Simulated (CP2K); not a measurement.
# BPH3F (SMILES FBP): AM1

What is the energy difference between two shapes of BPH3F at AM1? The job is set up through an ASE script.

Program for the calculation: CP2K 2026.2.

3 further runs of the same task are left out: 1 that didn't finish, 2 set aside as unsound or not needed.

### Step 1. The molecule

The species is BPH3F (6 atoms), meant as a singlet with charge 0. As SMILES, `FBP`. The coordinates come from a GFN2-xTB relaxation. This is one conformer, not always the lowest.

Bond lengths: F1–B2 1.315 Å, B2–P3 1.888 Å, B2–H4 1.174 Å, P3–H5 1.380 Å, P3–H6 1.381 Å. Angles: F1–B2–P3 119.3°, F1–B2–H4 116.7°, P3–B2–H4 123.7°, B2–P3–H5 98.2°, B2–P3–H6 98.4°, H5–P3–H6 95.7°.

### Step 2. Energy and forces at AM1

molecule.xyz reads:

```xyz
6

F     -1.238930    -1.193530     0.673800
B     -0.166900    -0.827020     0.005390
P      0.654190     0.824070     0.409390
H      0.286690    -1.614800    -0.737810
H      0.951110     1.217450    -0.879180
H     -0.486160     1.593830     0.528400
```

calc.py reads:

```python
import numpy as np
from ase.io import read
from ase.calculators.cp2k import CP2K

atoms = read("molecule.xyz")
atoms.set_cell([12.2, 13.2, 11.6])
atoms.center()
inp = """
&FORCE_EVAL
  METHOD QUICKSTEP
  &DFT
    CHARGE 0
    MULTIPLICITY 1
    &QS
      METHOD AM1
      EPS_DEFAULT 1.0E-10
      &SE
        &COULOMB
          CUTOFF [angstrom] 50
          RC_RANGE [angstrom] 0
        &END COULOMB
        &EXCHANGE
          CUTOFF [angstrom] 50
          RC_RANGE [angstrom] 0
        &END EXCHANGE
      &END SE
    &END QS
    &POISSON
      PERIODIC NONE
      POISSON_SOLVER ANALYTIC
    &END POISSON
    &SCF
      SCF_GUESS ATOMIC
      EPS_SCF 1.0E-07
      MAX_SCF 80
      ADDED_MOS 2
      &DIAGONALIZATION
        ALGORITHM STANDARD
      &END DIAGONALIZATION
      &MIXING
        METHOD DIRECT_P_MIXING
        ALPHA 0.4
      &END MIXING
    &END SCF
    &PRINT
      &MOMENTS
        PERIODIC F
        REFERENCE COM
        MAX_MOMENT 1
      &END MOMENTS
      &MO ON
        ENERGIES T
        OCCUPATION_NUMBERS T
        NDIGITS 6
        &EACH
          QS_SCF 0
        &END EACH
        ADD_LAST NUMERIC
      &END MO
      &HIRSHFELD OFF
      &END HIRSHFELD
    &END PRINT
  &END DFT
  &SUBSYS
  &END SUBSYS
&END FORCE_EVAL
"""
calculator = CP2K(command="cp2k.psmp -s", label="qs", inp=inp, basis_set=None, basis_set_file=None, potential_file=None, pseudo_potential=None, xc=None, cutoff=None, max_scf=None, charge=None, uks=False,
            force_eval_method=None, print_level="LOW", poisson_solver=None, stress_tensor=False)
atoms.calc = calculator
e = atoms.get_potential_energy()
f = atoms.get_forces()
print(f"energy = {e:.6f} eV")
print("forces (eV/angstrom):")
for s, v in zip(atoms.get_chemical_symbols(), f):
    print(f"{s:2s} {v[0]:10.5f} {v[1]:10.5f} {v[2]:10.5f}")
```

On the command line:

```
$ OMP_NUM_THREADS=1 python calc.py
```

The log of the run:

```text
energy = -724.573654 eV
forces (eV/angstrom):
F     1.97585    1.41339   -0.90858
B    -0.91287    1.34803    1.94780
P    -1.85307   -2.24781   -0.81268
H     0.52970   -0.10872   -0.57540
H    -0.02771   -0.19437    0.29166
H     0.28809   -0.21052    0.05720
```

qs.out (excerpt; [...] marks lines left out):

```text
CP2K| version string:                                       CP2K version 2026.2
[...]
 GLOBAL| Method name                                                        CP2K
[...]
 GLOBAL| Run type                                                   ENERGY_FORCE
[...]
 *** WARNING in qs_kind_types.F:2264 :: Information provided in the input ***
 *** file regarding BASIS for KIND <F> will be ignored!                   ***
 *** WARNING in qs_kind_types.F:2264 :: Information provided in the input ***
 *** file regarding BASIS for KIND <B> will be ignored!                   ***
 *** WARNING in qs_kind_types.F:2264 :: Information provided in the input ***
 *** file regarding BASIS for KIND <P> will be ignored!                   ***
 *** WARNING in qs_kind_types.F:2264 :: Information provided in the input ***
 *** file regarding BASIS for KIND <H> will be ignored!                   ***
[...]
                             - Atoms:                                          6
[...]
                             - Spherical basis functions:                     15
[...]
 Number of electrons:                                                         18
[...]
     1 P_Mix/Diag. 0.40E+00    0.0     0.92821332       -23.0782192586 -2.31E+01
[...]
    22 DIIS/Diag.  0.63E-07    0.0     0.00000006       -26.6275929923 -1.07E-14
  *** SCF run converged in    22 steps ***
  Core-core repulsion energy [eV]:                            737.44105050029668
  Core Hamiltonian energy [eV]:                             -1164.81362151033136
  Two-electron integral energy [eV]:                         -594.40216616078794
  Electronic energy [eV]:                                   -1462.01470459072539
  Total energy [eV]:                                         -724.57365409042859
  Atomic reference energy [eV]:                               721.39271508118895
  Heat of formation [kcal/mol]:                               -73.35420198476608
[...]
 SE_DIPOLE| Moment [Debye]          1.41434748       0.15287435       2.25057456
 SE_DIPOLE| Derivative [a.u.]       0.00000000       0.00000000       0.00000000
 ENERGY| Total FORCE_EVAL ( QS ) energy [hartree]            -26.627592992329625
[...]
```

It took 0.86 s on 1 thread of Arm Neoverse V1, shared host.

### Step 3. The distorted shape, same level

molecule.xyz reads:

```xyz
6

F     -1.224708    -1.186897     0.623144
B     -0.266618    -0.689746    -0.103571
P      0.623274     0.891990     0.570153
H      0.320200    -1.494318    -0.707705
H      1.069931     1.297996    -0.741346
H     -0.426175     1.610688     0.475828
```

run.py reads:

```python
import numpy as np
from ase.io import read
from ase.calculators.cp2k import CP2K

atoms = read("molecule.xyz")
atoms.set_cell([12.3, 13.1, 11.4])
atoms.center()
cp2k_input = """
&FORCE_EVAL
  METHOD QS
  &DFT
    &QS
      METHOD AM1
      EPS_DEFAULT 1.0E-10
      &SE
        &COULOMB
          CUTOFF [angstrom] 50
          RC_RANGE [angstrom] 0
        &END COULOMB
        &EXCHANGE
          CUTOFF [angstrom] 50
          RC_RANGE [angstrom] 0
        &END EXCHANGE
      &END SE
    &END QS
    # no periodic images
    &POISSON
      PERIODIC NONE
      POISSON_SOLVER ANALYTIC
    &END POISSON
    &SCF
      SCF_GUESS ATOMIC
      EPS_SCF 1.0E-07
      MAX_SCF 80
      ADDED_MOS 2
      &DIAGONALIZATION
        ALGORITHM STANDARD
      &END DIAGONALIZATION
      &MIXING
        METHOD DIRECT_P_MIXING
        ALPHA 0.4
      &END MIXING
    &END SCF
    &PRINT
      &MOMENTS
        PERIODIC F
        REFERENCE COM
        MAX_MOMENT 1
      &END MOMENTS
      &MO ON
        ENERGIES T
        OCCUPATION_NUMBERS T
        NDIGITS 6
        &EACH
          QS_SCF 0
        &END EACH
        ADD_LAST NUMERIC
      &END MO
      &HIRSHFELD OFF
      &END HIRSHFELD
    &END PRINT
  &END DFT
  &SUBSYS
  &END SUBSYS
&END FORCE_EVAL
"""
cp2k = CP2K(command="cp2k.psmp -s", label="run", inp=cp2k_input, basis_set=None, basis_set_file=None, potential_file=None, pseudo_potential=None, xc=None, cutoff=None, max_scf=None, charge=None, uks=False,
            force_eval_method=None, print_level="LOW", poisson_solver=None, stress_tensor=False)
atoms.calc = cp2k
print("E / eV:", round(atoms.get_potential_energy(), 6))
forces = atoms.get_forces()
print(np.array2string(forces, precision=5, suppress_small=True))
print("largest force / (eV/A): %.4f" % np.linalg.norm(forces, axis=1).max())
```

On the command line:

```
$ OMP_NUM_THREADS=1 python run.py
```

The log of the run:

```text
E / eV: -724.032254
[[ 0.39747  1.47894 -0.56515]
 [ 1.12745  1.2482   3.40037]
 [-0.18882 -3.51257 -3.03852]
 [ 0.62888 -0.16393 -1.41934]
 [-0.19169 -0.44929  1.42423]
 [-1.77329  1.39865  0.19841]]
largest force / (eV/A): 4.6483
```

run.out (excerpt; [...] marks lines left out):

```text
CP2K| version string:                                       CP2K version 2026.2
[...]
 GLOBAL| Method name                                                        CP2K
[...]
 GLOBAL| Run type                                                   ENERGY_FORCE
[...]
 *** WARNING in qs_kind_types.F:2264 :: Information provided in the input ***
 *** file regarding BASIS for KIND <F> will be ignored!                   ***
 *** WARNING in qs_kind_types.F:2264 :: Information provided in the input ***
 *** file regarding BASIS for KIND <B> will be ignored!                   ***
 *** WARNING in qs_kind_types.F:2264 :: Information provided in the input ***
 *** file regarding BASIS for KIND <P> will be ignored!                   ***
 *** WARNING in qs_kind_types.F:2264 :: Information provided in the input ***
 *** file regarding BASIS for KIND <H> will be ignored!                   ***
[...]
                             - Atoms:                                          6
[...]
                             - Spherical basis functions:                     15
[...]
 Number of electrons:                                                         18
[...]
     1 P_Mix/Diag. 0.40E+00    0.0     0.89026556       -23.0473558576 -2.30E+01
[...]
    22 DIIS/Diag.  0.48E-07    0.0     0.00000005       -26.6076968970 -6.39E-14
  *** SCF run converged in    22 steps ***
  Core-core repulsion energy [eV]:                            740.04203923367129
  Core Hamiltonian energy [eV]:                             -1163.21058279389104
  Two-electron integral energy [eV]:                         -601.72742048329769
  Electronic energy [eV]:                                   -1464.07429303553977
  Total energy [eV]:                                         -724.03225380186848
  Atomic reference energy [eV]:                               721.39271508118895
  Heat of formation [kcal/mol]:                               -60.86921374503746
[...]
 SE_DIPOLE| Moment [Debye]          1.35713150      -0.07054876       2.59639475
 SE_DIPOLE| Derivative [a.u.]       0.00000000       0.00000000       0.00000000
 ENERGY| Total FORCE_EVAL ( QS ) energy [hartree]            -26.607696896952209
[...]
```

It took 0.85 s on 1 thread of Arm Neoverse V1, shared host.

### Step 4. Results

At AM1:

| quantity | value |
| --- | --- |
| first shape: total energy | -26.62759 Eh |
| first shape: dipole moment | 2.66 D |
| first shape: HOMO energy | -10.10 eV |
| first shape: LUMO energy | 0.39 eV |
| first shape: HOMO–LUMO gap | 10.48 eV |
| first shape: heat of formation | -73.4 kcal/mol |
| distorted shape: total energy | -26.60770 Eh |
| distorted shape: dipole moment | 2.93 D |
| distorted shape: HOMO energy | -10.13 eV |
| distorted shape: LUMO energy | -0.18 eV |
| distorted shape: HOMO–LUMO gap | 9.95 eV |
| distorted shape: heat of formation | -60.9 kcal/mol |
| energy change with the atoms displaced | 0.541 eV |

In words: With the atoms displaced the energy rises by 0.54 eV (52.2 kJ/mol). The first shape isn't relaxed at this level, so the change isn't measured from a minimum.
